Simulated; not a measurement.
We consider HgI₂ (P4₂/nmc, No. 137), described by HSE06 (PAW).

From the output:

```
WARN output.stress: scf.exx.energy_threshold = 1e-6 eV is looser than the 6e-8 eV advised for a stress under a hybrid functional (1e-8 eV for each atom of the …
Crystal: 6 atoms, lattice volume = 239.837 Å³
Basis set: ecut = 460 eV, 5411 PW (Γ), exchange–correlation on 64×64×180 points (8 copies of the dense FFT grid, shifted against one another)
Bands: 65, of which v1, the nominal top of the filled ones, is band 54 counted from 1 (53 counted from 0)
Symmetry: 16 space group operations
Space group: P42/nmc (ITA 137), of the structure as read, at distance tolerance 6.2e-5 Å
k-points: 20 of 72
Initial density: superposition of atomic densities (chi_scale 0.1, normalization cell, long waves kept (reshape's long-wave potential 0.09 eV rms))
SCF iter   1: F=—  HF=-57686.709008 eV  |F-HF|=—  |Δ(HF+E_count)|=         —  Δρ=3.63e-2  dr2=6.50e0
SCF iter   2: F=—  HF=-57685.564386 eV  |F-HF|=—  |Δ(HF+E_count)|=    1.14e0  Δρ=1.98e-2  dr2=2.53e0
  ...
Crystal: 6 atoms, lattice volume = 239.837 Å³
Initial density: handed on by an earlier stage of this run
Crystal: 6 atoms, lattice volume = 239.837 Å³
SCF 3 converged in 5 iterations: F = -57710.289732 eV  dr2 = 4.64e-10
Crystal: 6 atoms, lattice volume = 239.837 Å³
SCF iter   1: F=—  HF=-57710.289732 eV  |F-HF|=—  |Δ(HF+E_count)|=         —  Δρ=1.87e-6  dr2=2.74e-9
SCF iter   2: F=-57710.289732 eV  HF=-57710.289732 eV  |F-HF|=5.09e-11  |Δ(HF+E_count)|=  3.78e-10  Δρ=4.30e-7  dr2=2.87e-10
SCF 4 converged in 2 iterations: F = -57710.289732 eV  dr2 = 2.87e-10
Free energy (F): -57710.289732 eV
Internal energy: -57710.289732 eV  (E = F + TS)
E sigma→0 (E₀):  -57710.289732 eV
Fermi energy:    6.031355 eV
--- Forces (eV/Å), atoms counted from 1 ---
  atom   1  Hg     0.00000000     0.00000000     0.00000000
  atom   2  Hg    -0.00000000     0.00000000    -0.00000000
  atom   3  I     -0.00000000     0.00000000    -0.02506542
  atom   4  I      0.00000000     0.00000000    -0.02506542
  atom   5  I      0.00000000     0.00000000     0.02506542
  atom   6  I     -0.00000000     0.00000000     0.02506542
--- Stress (GPa, compression-positive) ---
        1.069987       0.000000      -0.000000
        0.000000       1.069987      -0.000000
       -0.000000      -0.000000       1.079973
  P = ⅓ Tr σ = 1.0733 GPa (10.733 kbar)
```

Write an input file that could have produced this run (the log leaves some choices open).

Several could match; the one computed here: 
Input:
```yaml
crystal:
  lattice:
    - [4.3992657173, 0.0, 0.0]
    - [0.0, 4.3992657173, 0.0]
    - [0.0, 0.0, 12.3924035706]
  atoms:
    - { symbol: Hg, position: [0.0, 0.0, 0.5] }
    - { symbol: Hg, position: [0.5, 0.5, 0.0] }
    - { symbol: I, position: [0.5, 0.0, 0.140940847] }
    - { symbol: I, position: [0.5, 0.0, 0.640940847] }
    - { symbol: I, position: [0.0, 0.5, 0.359059153] }
    - { symbol: I, position: [0.0, 0.5, 0.859059153] }
basis:
  ecutwfc: 460
  ecutrho_ratio: 4
  xc_grid: 2
kpoints:
  mp_grid: { grid: [6, 6, 2] }
hamiltonian:
  xc: hse06
  dispersion: none
  pseudopotentials: { paw: { folder: ./paw }, kind: paw }
scf:
  occupations: { method: fermi_dirac, width: 0.01 }
  convergence: { dr2_threshold: 0.0000000006 }
output:
  forces: true
  stress: true
  eigenvalues: true
```

The PAW data were made under PBE.

Note: cell and atoms aren't relaxed at this level (largest force component 0.03 eV/Å, pressure 1.1 GPa).

It cost roughly 9 core-minutes of CPU time.
